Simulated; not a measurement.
System: cubic perovskite KTaO3. Method: RPBE (PAW).

Output (set-up and result lines):

```
Crystal: 5 atoms, lattice volume = 70.691 Å³
Basis set: ecut = 520 eV, 1935 PW (Γ), exchange–correlation on 64×64×64 points (8 copies of the dense FFT grid, shifted against one another)
Bands: 25, of which v1, the nominal top of the filled ones, is band 20 counted from 1 (19 counted from 0)
Symmetry: 48 space group operations
Space group: Pm-3m (ITA 221), of the structure as read, at distance tolerance 4.1e-5 Å
k-points: 35 of 512
Functional: x = rpbe, c = pbe(β = 0.06672455060314922)
SCF iter   1: F=—  HF=-13199.996810 eV  |F-HF|=—  |Δ(HF+E_count)|=         —  Δρ=4.03e-3  dr2=9.82e-3
SCF iter   2: F=—  HF=-13199.995882 eV  |F-HF|=—  |Δ(HF+E_count)|=   9.27e-4  Δρ=2.15e-3  dr2=1.50e-3
  ...
SCF iter   7: F=—  HF=-13199.996069 eV  |F-HF|=—  |Δ(HF+E_count)|=   1.01e-7  Δρ=3.04e-6  dr2=4.42e-9
SCF iter   8: F=-13199.996069 eV  HF=-13199.996069 eV  |F-HF|=5.64e-11  |Δ(HF+E_count)|=   4.74e-9  Δρ=3.37e-7  dr2=4.98e-11
SCF 1 converged in 8 iterations: F = -13199.996069 eV  dr2 = 4.98e-11
SCF converged after 8 iterations
Free energy (F): -13199.996069 eV
Internal energy: -13199.996069 eV  (E = F + TS)
E sigma→0 (E₀):  -13199.996069 eV
Fermi energy:    8.546068 eV
--- Forces (eV/Å), atoms counted from 1 ---
  atom   1  K     -0.00000000    -0.00000000    -0.00000000
  atom   2  Ta     0.00000000     0.00000000     0.00000000
  atom   3  O     -0.00000000    -0.00000000     0.00000000
  atom   4  O      0.00000000     0.00000000     0.00000000
  atom   5  O      0.00000000     0.00000000     0.00000000
--- Stress (GPa, compression-positive) ---
       -8.955976       0.000000      -0.000000
        0.000000      -8.955976       0.000000
        0.000000       0.000000      -8.955976
  P = ⅓ Tr σ = -8.9560 GPa (-89.560 kbar)
```

Question: Write an input file that could have produced this run (the log leaves some choices open).

Answer: One answer among several that fit: 
Input:
```yaml
crystal:
  lattice:
    - [4.1347954932, 0.0, 0.0]
    - [0.0, 4.1347954932, 0.0]
    - [0.0, 0.0, 4.1347954932]
  atoms:
    - { symbol: K, position: [0.0, 0.0, 0.0] }
    - { symbol: Ta, position: [0.5, 0.5, 0.5] }
    - { symbol: O, position: [0.5, 0.0, 0.5] }
    - { symbol: O, position: [0.0, 0.5, 0.5] }
    - { symbol: O, position: [0.5, 0.5, 0.0] }
basis:
  ecutwfc: 520
  ecutrho_ratio: 4
  xc_grid: 2
kpoints:
  mp_grid: { grid: [8, 8, 8] }
hamiltonian:
  xc: rpbe
  dispersion: none
  pseudopotentials: { kind: paw }
scf:
  occupations: { method: fermi_dirac, width: 0.01 }
  convergence: { dr2_threshold: 0.0000000005 }
output:
  forces: true
  stress: true
  eigenvalues: true
```

The cell is one volume of an energy–volume scan, off the minimum.

The PAW data were made under PBE.

Note: the cell is stretched beyond RPBE's own equilibrium volume, as the negative pressure shows, so its size isn't RPBE's prediction for the lattice.
